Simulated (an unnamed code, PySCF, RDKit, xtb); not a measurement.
# MgHSF: which of the isomers drawn lies lowest?

A sample of isomers of MgHSF is drawn. Aim: find which of them has the lowest free energy at 298.15 K, then its properties. The sample is small against all isomers, and the most stable one of this formula need not be in it. One structure proposed beforehand is put among the starts (marked given), to see whether the search confirms or beats it.

Plan: many cheap relaxations first (GFN2-xTB), then density-functional screening, relaxation at PBE0-D4/def2-SVP, vibrations and a final energy. The numbers are computed, not measured.

1 further run of the same task is left out (set aside as unsound or not needed).

### Step 1. Candidates

Isomers were drawn by moving bonds and hydrogen atoms under normal valences; this is a sample, not all of them. O–O, O–halogen and N–halogen bonds and N–N–N chains are not drawn. That gives 1 candidate.

| label | SMILES | spin |
| --- | --- | --- |
| c449 | [F][Mg][SH] | singlet |

Candidates are built by distance geometry, with a force field where one applies, in up to four conformers (letters a to d). 6 more come from a given structure, shaken or with two atoms exchanged.

### Step 2. Search with GFN2-xTB

All 8 starts are relaxed the same way. One of them, c838 (given structure shaken), in full:

start.xyz reads:

```xyz
4
c838
F     -1.064467     0.194438     2.250480
Mg    -0.401633     0.162770     0.594205
S      1.002440     0.269899    -2.016322
H      1.851607    -0.601943    -1.165046
```

On the command line:

```bash
$ xtb start.xyz --gfn 2 --opt
```

What it wrote (excerpt; [...] marks lines left out):

```text
* xtb version 6.7.1
[...]
          :  # basis functions                  25          :
[...]
          :  # electrons                        16          :
[...]
          :  Hamiltonian                  GFN2-xTB          :
[...]
          :  net charge                          0          :
          :  unpaired electrons                  0          :
[...]
   *** convergence criteria satisfied after 38 iterations ***
[...]
   *** GEOMETRY OPTIMIZATION CONVERGED AFTER 25 ITERATIONS ***
[...]
   *** convergence criteria satisfied after 3 iterations ***
[...]
         ::                     SUMMARY                     ::
         :::::::::::::::::::::::::::::::::::::::::::::::::::::
         :: total energy              -9.113129143617 Eh    ::
         :: gradient norm              0.000342170413 Eh/a0 ::
         :: HOMO-LUMO gap              1.898866876189 eV    ::
         ::.................................................::
         :: SCC energy                -9.133847979395 Eh    ::
         :: -> isotropic ES            0.089869440351 Eh    ::
         :: -> anisotropic ES          0.003601679386 Eh    ::
         :: -> anisotropic XC          0.000973467193 Eh    ::
         :: -> dispersion             -0.001522943944 Eh    ::
         :: repulsion energy           0.020718835778 Eh    ::
         :: add. restraining           0.000000000000 Eh    ::
         :: total charge              -0.000000000000 e     ::
         :::::::::::::::::::::::::::::::::::::::::::::::::::::
[...]
         8        2.0000           -0.3997248             -10.8771 (HOMO)
         9                         -0.3299427              -8.9782 (LUMO)
[...]
     #   Z          covCN         q      C6AA      α(0)
     1   9 F        0.639    -0.382    13.328     4.308
     2  12 Mg       1.446     0.469   124.932    27.715
     3  16 S        1.725    -0.272   152.723    20.802
     4   1 H        0.928     0.184     1.180     1.699
[...]
     #   Z sym  total        # sym  WBO       # sym  WBO       # sym  WBO
 ---------------------------------------------------------------------------
     1   9 F    1.093 --     2 Mg   0.965     3 S    0.128
     2  12 Mg   2.108 --     3 S    1.109     1 F    0.965
     3  16 S    2.170 --     2 Mg   1.109     4 H    0.932     1 F    0.128
     4   1 H    0.966 --     3 S    0.932
 ---------------------------------------------------------------------------
[...]
molecular dipole:
                 x           y           z       tot (Debye)
 q only:       -0.189       0.305      -0.561
   full:       -0.596       0.622      -0.735       2.878
molecular quadrupole (traceless):
[...]
          | TOTAL ENERGY               -9.113129143617 Eh   |
          | GRADIENT NORM               0.000342170413 Eh/α |
          | HOMO-LUMO GAP               1.898866876189 eV   |
           -------------------------------------------------
[...]
```

### Step 3. Distinct minima at GFN2-xTB

8 of the 8 relaxations converged; 3 ended on a minimum already found. 5 distinct structures remain:

| label | start | SMILES after | spin | energy (kcal/mol) | note |
| --- | --- | --- | --- | --- | --- |
| c124 | altered | [F][Mg][SH] | singlet | 0.0 |  |
| c463 | altered | [F][Mg][SH] | singlet | 1.0 |  |
| c449b | drawn | [F][Mg][SH] | singlet | 1.2 |  |
| c769 | altered | [F][Mg].[SH] ‡ | singlet | 53.0 | fell apart |
| c794 | altered | [F][MgH][S] ‡ | triplet | 53.9 |  |

‡ marks the bonded skeleton alone, with all bonds drawn single: no Lewis structure was assigned that passes a check against the bond lengths.

GFN2-xTB has no spin polarisation, so it can't rank spin states and is rough for open shells.

### Step 4. Single points on the low minima

A choice of the minima (the low ones first, few conformers of a pattern, up to a cap) and the lowest that fell apart get a single point at r2SCAN-D4/def2-SVP on the tight-binding geometry, and one at HF/STO-3G for comparison. The lowest singlets are also tried as triplets at the same geometry (label ending in t). Within 30 kcal/mol but not screened, among others: c449b. The first, c124:

input.yaml reads:

```yaml
crystal:
  periodic: [false, false, false]
  atoms:
    - symbol: F
      position_ang: [-1.196013, 0.034104, -1.460807]
    - symbol: Mg
      position_ang: [-0.406148, 1.041666, -0.313873]
    - symbol: S
      position_ang: [0.985991, 0.004850, 1.175310]
    - symbol: H
      position_ang: [0.671670, -1.140920, 0.579170]
basis:
  gaussian: {orbitals: def2-SVP}
hamiltonian: {xc: {name: r2SCAN}, dispersion: d4}
output: {orbitals: {seedname: orbitals}}
scf: {lower_state_search: "off"}
```

On the command line:

```bash
$ dft run input.yaml --threads 2 --pin off --max-ram 5220MiB --events-out events.jsonl --progress --plain --runs-dir runs
```

What it wrote:

```text
Warning: RAYON_NUM_THREADS=2 ignored (pool sized by the plan → 2); use --threads N
Functional definition: r2SCAN
  name "r2SCAN"
  parameter k0 = 0.174
  parameter k1 = 0.065
  parameter a1 = 4.9479
  exchange = r2scan_x(k0 = k0, k1 = k1, a1 = a1)
  correlation = r2scan_c
these checks for a lower state are left out or cut short: stability, starts, cluster_reference, orbital_swaps, neighbouring_geometries, increment
590 factors; their error is unknown
mean field evaluation 1: about -19001.2807 eV, gradient 4.5e1 eV
mean field evaluation 2: about -18962.8898 eV, gradient 1.5e2 eV
mean field evaluation 4: about -19005.0928 eV, gradient 9.7e0 eV
mean field evaluation 8: about -19005.3381 eV, gradient 8.6e-2 eV
mean field -19005.33816686 eV, -698.4332953513 hartree, gradient 4.8e-6 eV, S^2 0.000000; 0 other end points of the search recorded, 0 dependent functions left out
reference -19005.33818125 eV, -698.4332958800 hartree; 19, 19 occupied and 36, 36 virtual orbitals, 590 factors
Total energy: -19005.35090880 eV, -698.4337636087 hartree
Checks for a lower state left out: stability, starts, cluster_reference, orbital_swaps, neighbouring_geometries, increment
```

Wall time 0.85 s (2 threads of AMD EPYC 7R43 (Zen 3), shared host).

Relative energies in kcal/mol, each column from its lowest structure that stays in one piece:

| label | SMILES | spin | GFN2-xTB | HF/STO-3G | r2SCAN-D4/def2-SVP |
| --- | --- | --- | --- | --- | --- |
| c463 | [F][Mg][SH] | singlet | 1.0 | 0.0 | 0.0 |
| c124 | [F][Mg][SH] | singlet | 0.0 | 14.2 | 9.0 |
| c794 | [F][MgH][S] ‡ | triplet | 53.9 | 47.0 | 88.5 |
| c769 | [F][Mg].[SH] ‡ | singlet | 53.0 | 177.4 | 91.2 |
| c463t | [F][Mg][SH] | triplet | – | – | 94.4 |

‡ marks the bonded skeleton alone, with all bonds drawn single: no Lewis structure was assigned that passes a check against the bond lengths.

### Step 5. Refinement at PBE0-D4/def2-SVP

3 candidates are relaxed at PBE0-D4/def2-SVP (chosen among the lowest in one piece, with other spins of them). The first, c124:

input.yaml reads:

```yaml
basis:
  gaussian:
    orbitals: def2-SVP
crystal:
  periodic: [false, false, false]
  atoms:
    - symbol: F
      position_ang: [-1.196013, 0.034104, -1.460807]
    - symbol: Mg
      position_ang: [-0.406148, 1.041666, -0.313873]
    - symbol: S
      position_ang: [0.985991, 0.004850, 1.175310]
    - symbol: H
      position_ang: [0.671670, -1.140920, 0.579170]
hamiltonian:
  xc: {name: PBE0}
  dispersion: d4
scf:
  lower_state_search: off
relax:
  f_tol: 0.003
```

On the command line:

```bash
$ dft run input.yaml --threads 2 --pin off --max-ram 5220MiB --events-out events.jsonl --progress --plain --runs-dir runs
```

What it wrote (excerpt; [...] marks lines left out):

```text
Warning: RAYON_NUM_THREADS=2 ignored (pool sized by the plan → 2); use --threads N
[...]
Functional definition: PBE0
  name "PBE0"
[...]
514 factors; integrals over basis functions are off by at most 2.2e-4 eV
[...]
mean field -18998.57568990 eV, -698.1847789067 hartree, gradient 2.9e-6 eV, S^2 0.000000; 0 other end points of the search recorded, 0 dependent functions left out
[...]
reference -18998.57572321 eV, -698.1847801309 hartree; 19, 19 occupied and 36, 36 virtual orbitals, 514 factors
relax step   1: F+E_penalty+E_count = -18998.62448874 eV  Δ(F+E_penalty+E_count) = +0.000e0 eV  max|allowed force component| = 9.941e-1 eV/Å  Δτ_max = 0.0000 Å  (14 SCF iters, accepted)
[...]
relax step   3: F+E_penalty+E_count = -18999.04053443 eV  Δ(F+E_penalty+E_count) = -1.357e-1 eV  max|allowed force component| = 5.629e-1 eV/Å  Δτ_max = 0.1929 Å  (19 SCF iters, accepted)
[...]
relax step   8: F+E_penalty+E_count = -18999.25215663 eV  Δ(F+E_penalty+E_count) = -3.896e-3 eV  max|allowed force component| = 1.118e-2 eV/Å  Δτ_max = 0.0272 Å  (20 SCF iters, accepted)
[...]
relax step   9: F+E_penalty+E_count = -18999.25217631 eV  Δ(F+E_penalty+E_count) = -1.968e-5 eV  max|allowed force component| = 1.740e-3 eV/Å  Δτ_max = 0.0018 Å  (14 SCF iters, accepted)
Total energy: -18999.25221038 eV, -698.2096405757 hartree
Atom 0 at    -1.585913     0.656776    -1.815181 Å, force    -0.000009     0.000042    -0.000002 eV/Å
Atom 1 at    -0.455969     0.407952    -0.494115 Å, force    -0.001520     0.000528    -0.001740 eV/Å
Atom 2 at     1.021954     0.107095     1.238427 Å, force     0.001179     0.000117     0.001449 eV/Å
Atom 3 at     1.075428    -1.232122     1.050669 Å, force     0.000349    -0.000688     0.000293 eV/Å
Dipole moment:     0.101375    -0.186837     0.087505 e Å
Checks for a lower state left out: stability, starts, cluster_reference, orbital_swaps, neighbouring_geometries, increment
```

Run time: 6.6 s. Hardware: 2 threads of AMD EPYC 7R43 (Zen 3), shared host.

Energy change by step (eV): 0.0000, -0.2803, -0.4160, -0.5293, -0.6103, -0.6192, -0.6238, -0.6277, -0.6277.

After the run. Bond lengths: F1–Mg2 1.756 Å, Mg2–S3 2.297 Å, S3–H4 1.353 Å. Angles: F1–Mg2–S3 179.4°, Mg2–S3–H4 92.9°.

### Step 6. The relaxed candidates

| label | spin | r2SCAN-D4/def2-SVP (kcal/mol) | PBE0-D4/def2-SVP, relaxed (kcal/mol) | time | note |
| --- | --- | --- | --- | --- | --- |
| c124 | singlet | 9.0 | 0.0 | 6.6 s |  |
| c463 | singlet | 0.0 | 0.0 | 6.3 s | same minimum as c124 |
| c794 | triplet | 88.5 | 78.4 | 26 s |  |

c124: Bond lengths: F1–Mg2 1.756 Å, Mg2–S3 2.297 Å, S3–H4 1.353 Å. Angles: F1–Mg2–S3 179.4°, Mg2–S3–H4 92.9°.

c463: Bond lengths: F1–Mg2 1.756 Å, Mg2–S3 2.297 Å, S3–H4 1.353 Å. Angles: F1–Mg2–S3 179.4°, Mg2–S3–H4 92.9°.

c794: Bond lengths: F1–Mg2 1.760 Å, Mg2–S3 2.445 Å, Mg2–H4 1.843 Å. Angles: F1–Mg2–S3 150.7°, F1–Mg2–H4 147.8°, S3–Mg2–H4 61.5°.

### Step 7. Are they minima? Harmonic frequencies

The lowest few in one piece go on as finalists. Harmonic vibrations at PBE0-D4/def2-SVP test each finalist and give the zero-point energy and the thermal terms. The first, c124:

input.yaml reads:

```yaml
basis:
  gaussian:
    orbitals: def2-SVP
crystal:
  periodic: [false, false, false]
  atoms:
    - {symbol: F, position_ang: [-1.585913, 0.656776, -1.815181]}
    - {symbol: Mg, position_ang: [-0.455969, 0.407952, -0.494115]}
    - {symbol: S, position_ang: [1.021954, 0.107095, 1.238427]}
    - {symbol: H, position_ang: [1.075428, -1.232122, 1.050669]}
hamiltonian:
  xc: {name: PBE0}
  dispersion: d4
scf:
  lower_state_search: "off"
phonons: {}
```

On the command line:

```bash
$ dft run input.yaml --threads 2 --pin off --max-ram 5220MiB --events-out events.jsonl --progress --plain --runs-dir runs
```

What it wrote (excerpt; [...] marks lines left out):

```text
Warning: RAYON_NUM_THREADS=2 ignored (pool sized by the plan → 2); use --threads N
[... 2 set-up lines as earlier in the session ...]
[...]
514 factors; integrals over basis functions are off by at most 2.2e-4 eV
[...]
mean field -18999.20860289 eV, -698.2080380299 hartree, gradient 1.4e-6 eV, S^2 0.000000; 0 other end points of the search recorded, 0 dependent functions left out
[...]
reference -18999.20863695 eV, -698.2080392817 hartree; 19, 19 occupied and 36, 36 virtual orbitals, 514 factors
[...]
514 factors; integrals over basis functions are off by at most 2.2e-4 eV
mean field -18999.20851738 eV, -698.2080348877 hartree, gradient 1.7e-6 eV, S^2 0.000000; 0 other end points of the search recorded, 0 dependent functions left out
[...]
reference -18999.20855144 eV, -698.2080361395 hartree; 19, 19 occupied and 36, 36 virtual orbitals, 514 factors
[...]
514 factors; integrals over basis functions are off by at most 2.2e-4 eV
[...]
514 factors; integrals over basis functions are off by at most 2.2e-4 eV
mean field -18999.20856211 eV, -698.2080365314 hartree, gradient 1.0e-6 eV, S^2 0.000000; 0 other end points of the search recorded, 0 dependent functions left out
[...]
reference -18999.20859618 eV, -698.2080377833 hartree; 19, 19 occupied and 36, 36 virtual orbitals, 514 factors
Total energy: -18999.25221113 eV, -698.2096406032 hartree
Atom 0 at    -1.585913     0.656776    -1.815181 Å, force    -0.000009     0.000039    -0.000003 eV/Å
Atom 1 at    -0.455969     0.407952    -0.494115 Å, force    -0.001517     0.000535    -0.001736 eV/Å
Atom 2 at     1.021954     0.107095     1.238427 Å, force     0.001177     0.000119     0.001447 eV/Å
Atom 3 at     1.075428    -1.232122     1.050669 Å, force     0.000349    -0.000692     0.000292 eV/Å
Dipole moment:     0.101375    -0.186837     0.087505 e Å
Vibrations: 121.12 129.25 372.82 550.54 789.51 2702.03 cm⁻¹, zero-point energy 0.289210 eV
Checks for a lower state left out: stability, starts, cluster_reference, orbital_swaps, neighbouring_geometries, increment
```

It took 11 s on 2 threads of AMD EPYC 7R43 (Zen 3), shared host.

### Step 8. Zero-point energy and free-energy terms

At 298.15 K and 1 atm, ideal gas, rigid rotor and harmonic oscillator:

| label | SMILES | spin | point group | lowest mode (cm⁻¹) | zero-point (kcal/mol) | G − E (kcal/mol) |
| --- | --- | --- | --- | --- | --- | --- |
| c124 | [F][Mg][SH] | singlet | Cs | 121 | 6.7 | -10.5 |
| c794 | [F][MgH][S] ‡ | triplet | Cs | 136 | 4.4 | -13.6 |

‡ marks the bonded skeleton alone, with all bonds drawn single: no Lewis structure was assigned that passes a check against the bond lengths.

### Step 9. Energies at the top level

Single points at CCSD(T)/def2-TZVP on the refined geometries decide the order.

c124, CCSD(T)/def2-TZVP:

input.yaml reads:

```yaml
crystal:
  periodic: [false, false, false]
  atoms:
    - {symbol: F, position_ang: [-1.585913, 0.656776, -1.815181]}
    - {symbol: Mg, position_ang: [-0.455969, 0.407952, -0.494115]}
    - {symbol: S, position_ang: [1.021954, 0.107095, 1.238427]}
    - {symbol: H, position_ang: [1.075428, -1.232122, 1.050669]}
basis:
  gaussian: {orbitals: def2-TZVP}
correlation: {method: ccsd_t, frozen_orbitals: {Mg: 1, S: 5, H: 0, F: 1}}
```

On the command line:

```bash
$ dft run input.yaml --threads 2 --pin off --max-ram 5220MiB --events-out events.jsonl --progress --plain --runs-dir runs
```

What it wrote (excerpt; [...] marks lines left out):

```text
Warning: RAYON_NUM_THREADS=2 ignored (pool sized by the plan → 2); use --threads N
Functional definition: HF
  name "HF"
[...]
753 factors; integrals over basis functions are off by at most 1.2e-3 eV
[...]
mean field -18975.35990640 eV, -697.3316145992 hartree, gradient 2.3e-6 eV, S^2 0.000000; 0 other end points of the search recorded, 0 dependent functions left out
7 core orbitals not correlated: weight in the atoms' cores, before any rotation towards them, 1.000 or more for the frozen orbitals, at most 0.000 for the correlated occupied ones
reference -18975.35990640 eV, -697.3316145992 hartree; 12, 12 occupied and 87, 87 virtual orbitals, 753 factors
second order -16.98281915 eV of doubles, -0.00000000 eV of singles
cycle   1  -17.25985348 eV  change   -2.8e-1 eV  update   8.2e-2
[...]
cycle   9  -17.62061424 eV  change   -1.7e-5 eV  update   2.3e-5
perturbative correction -0.48138372 eV, -0.0176905253 hartree
Total energy: -18993.46190436 eV, -697.9968507543 hartree
```

Run time: 4.2 s. Hardware: 2 threads of AMD EPYC 7R43 (Zen 3), shared host.

### Step 10. c794 at CCSD(T)/def2-TZVP

input.yaml reads:

```yaml
crystal:
  periodic: [false, false, false]
  atoms:
    - {symbol: F, position_ang: [-0.767453, 0.602669, -2.015599]}
    - {symbol: Mg, position_ang: [-0.119864, 0.102264, -0.456910]}
    - {symbol: S, position_ang: [-0.307260, -0.063032, 1.975099]}
    - {symbol: H, position_ang: [1.250078, -0.702200, 0.477210]}
basis:
  gaussian:
    orbitals: def2-TZVP
total_charge: 0
magnetization:
  spin_polarized: true
  initial_magnetization: 2
correlation:
  method: ccsd_t
  frozen_orbitals: {Mg: 1, S: 5, H: 0, F: 1}
scf:
  omitted_lower_state_checks: [cluster_reference]
```

On the command line:

```bash
$ dft run input.yaml --threads 2 --pin off --max-ram 5220MiB --events-out events.jsonl --progress --plain --runs-dir runs
```

What it wrote (excerpt; [...] marks lines left out):

```text
Warning: RAYON_NUM_THREADS=2 ignored (pool sized by the plan → 2); use --threads N
[... 2 set-up lines as earlier in the session ...]
[...]
747 factors; integrals over basis functions are off by at most 1.1e-3 eV
[...]
mean field -18972.48496801 eV, -697.2259625623 hartree, gradient 1.9e-6 eV, S^2 2.031515; 3 other end points of the search recorded, 0 dependent functions left out
7 core orbitals not correlated: weight in the atoms' cores, before any rotation towards them, 1.000 or more for the frozen orbitals, at most 0.000 for the correlated occupied ones
reference -18972.48496801 eV, -697.2259625623 hartree; 13, 11 occupied and 86, 88 virtual orbitals, 747 factors
second order -16.13942896 eV of doubles, -0.00000000 eV of singles
cycle   1  -16.56049460 eV  change   -4.2e-1 eV  update   9.0e-2
[...]
cycle  13  -16.98996114 eV  change   -3.3e-6 eV  update   1.5e-5
perturbative correction -0.44609035 eV, -0.0163935181 hartree
Total energy: -18989.92101951 eV, -697.8667256361 hartree
Checks for a lower state left out: cluster_reference
```

It took 38 s on 2 threads of AMD EPYC 7R43 (Zen 3), shared host; peak memory 0.92 GiB.

### Step 11. The ranking

Energies in kcal/mol from c124; G adds the thermal terms to the CCSD(T)/def2-TZVP energy. The columns left of the relaxed level are at the tight-binding geometries.

| label | SMILES | spin | HF/STO-3G | r2SCAN-D4/def2-SVP | PBE0-D4/def2-SVP | HF/def2-TZVP | MP2/def2-TZVP | CCSD(T)/def2-TZVP | G | share at equilibrium | T1 |
| --- | --- | --- | --- | --- | --- | --- | --- | --- | --- | --- | --- |
| c124 | [F][Mg][SH] | singlet | 0.0 | 0.0 | 0.0 | 0.0 | 0.0 | 0.0 | 0.0 | 100.0 % | 0.011 |
| c794 | [F][MgH][S] ‡ | triplet | 32.8 | 79.5 | 78.4 | 66.3 | 85.7 | 81.7 | 78.5 | < 0.1 % | 0.014 |

‡ marks the bonded skeleton alone, with all bonds drawn single: no Lewis structure was assigned that passes a check against the bond lengths.

Lowest found: c124, `[F][Mg][SH]`, a singlet of point group Cs. Bond lengths: F1–Mg2 1.756 Å, Mg2–S3 2.297 Å, S3–H4 1.353 Å. Angles: F1–Mg2–S3 179.4°, Mg2–S3–H4 92.9°.

```xyz
4

F    -1.5859    0.6568   -1.8152
Mg   -0.4560    0.4080   -0.4941
S     1.0220    0.1071    1.2384
H     1.0754   -1.2321    1.0507
```

### Step 12. Density, orbitals and dipole (PBE0/def2-TZVPD)

input.yaml reads:

```yaml
crystal:
  periodic: [false, false, false]
  atoms:
    - {symbol: F, position_ang: [-1.585913, 0.656776, -1.815181]}
    - {symbol: Mg, position_ang: [-0.455969, 0.407952, -0.494115]}
    - {symbol: S, position_ang: [1.021954, 0.107095, 1.238427]}
    - {symbol: H, position_ang: [1.075428, -1.232122, 1.050669]}
basis:
  gaussian:
    orbitals: def2-TZVPD
hamiltonian:
  xc: {name: PBE0}
output: {forces: true, orbitals: {seedname: orbitals}}
```

On the command line:

```bash
$ dft run input.yaml --threads 2 --pin off --max-ram 5220MiB --events-out events.jsonl --progress --plain --runs-dir runs
```

What it wrote (excerpt; [...] marks lines left out):

```text
Warning: RAYON_NUM_THREADS=2 ignored (pool sized by the plan → 2); use --threads N
[... 2 set-up lines as earlier in the session ...]
[...]
871 factors; their error is unknown
[...]
mean field -19008.34714623 eV, -698.5438733035 hartree, gradient 1.7e-5 eV, S^2 0.000000; 0 other end points of the search recorded, 0 dependent functions left out
[...]
reference -19008.34719155 eV, -698.5438749691 hartree; 19, 19 occupied and 111, 111 virtual orbitals, 871 factors
Total energy: -19008.34719155 eV, -698.5438749691 hartree
Atom 0 at    -1.585913     0.656776    -1.815181 Å, force     0.070751    -0.013610     0.083090 eV/Å
Atom 1 at    -0.455969     0.407952    -0.494115 Å, force     0.054972    -0.021390     0.062520 eV/Å
Atom 2 at     1.021954     0.107095     1.238427 Å, force    -0.108846    -0.169327    -0.163701 eV/Å
Atom 3 at     1.075428    -1.232122     1.050669 Å, force    -0.016877     0.204327     0.018091 eV/Å
Dipole moment:     0.082112    -0.135714     0.073823 e Å
```

Wall time 2.5 s (2 threads of AMD EPYC 7R43 (Zen 3), shared host).

(Part 1 of 2 ends here.)
